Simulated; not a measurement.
## Ligand exchange: NaF + SiH3(OH) → NaOH + SiH3F

Species: NaF, singlet; SiH3(OH) (silanol), singlet; NaOH `[OH][Na]`, singlet; SiH3F `F[SiH3]`, singlet. The partners trade F for OH: Na–F and Si–OH bonds give way to Na–OH and Si–F.

Shapes, held fixed at every level: PBE0-D4/def2-TZVP. Programs: an electronic-structure code. The zero-point and thermal change to 298 K, harmonic and unscaled (PBE0-D4/def2-TZVP), is -1.5 kJ/mol.

| level | kind | ΔH(298 K) (kJ/mol) | less CCSD(T)/def2-TZVPP | core time (sum over the molecules) |
| --- | --- | --- | --- | --- |
| HF/def2-SVP | Hartree–Fock | +37.3 | +7.8 | – |
| r2SCAN-D4/def2-TZVPP | meta-GGA | +33.1 | +3.6 | 11 s |
| B3LYP-D4/def2-TZVPP | global hybrid | +34.6 | +5.1 | 7.4 s |
| BHLYP-D4/def2-TZVPP | global hybrid | +33.8 | +4.3 | 6 s |
| B2PLYP/def2-TZVPP | double hybrid | +31.4 | +1.9 | 9.9 s |
| CCSD(T)/def2-SVP | coupled cluster or CI | +34.4 | +4.9 | 2.5 s |
| CCSD/def2-TZVPP | coupled cluster or CI | +29.5 | 0.0 | – |
| CCSD(T)/def2-TZVPP | coupled cluster or CI | +29.5 | 0.0 | 20 s |

The highest level, CCSD(T)/def2-TZVPP, gives ΔH(298 K) = +29.5 kJ/mol; the levels span +29.5 to +37.3. The column of differences is taken from that level and isn't an error. No measured value is set beside it here. Correlated rows may include outer-core shells of Na, which these sets cover unevenly. Core time is wall time times threads, on shared x86 and Arm servers, and rough.

Run times: 28 timed runs behind this (inputs of 2 to 6 atoms) took 0.15 to 22 s of wall time each (median 0.98 s), on 2 threads of AMD EPYC 7R13 (where recorded). For example: CCSD(T)/def2-SVP single point (4 runs), 0.15 to 0.4 s each; PBE0-D4/def2-TZVP vibrational analysis (4 runs), 3.3 to 22 s each. Each time covers all that its run computed. Some hosts were shared with other jobs. The program was a development build.
